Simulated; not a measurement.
`CCCNC` + `FC1NCO1` → `CN1COC1F` + `CCCN`  (substitution at a C–N bond)

Isolated molecules relaxed with PBE0-D4/def2-TZVP; ΔE leaves out vibrations. CCSD(T)/CBS is the MP2 limit (def2-TZVPP, def2-QZVPP) plus CCSD(T) − MP2 in def2-TZVPP, frozen cores. Functionals use def2-TZVPP. One conformer a species, not always the lowest.

```csv
level,ΔE (kcal/mol)
PBE-D4,-2.6
PBE0-D4,-2.4
```

(1) What does CCSD(T)/CBS give? (An estimate is asked.)

Largest T1 diagnostic among the species: 0.012.

## Answers

(1) The program gave: -2.9 kcal/mol. The listed levels differ from it by 0.3, 0.5 kcal/mol.

CCSD(T)/CBS has its own doubt, a few kJ/mol and more with outer-core shells, so smaller differences from it don't rank the levels.

Wall times of runs on species here: CCSD(T)/def2-TZVPP single point (4 runs), 1.9 to 5.9 min each. They ran on 2 to 4 threads of various Arm Neoverse and Intel Xeon processors. Shared hosts; development build.
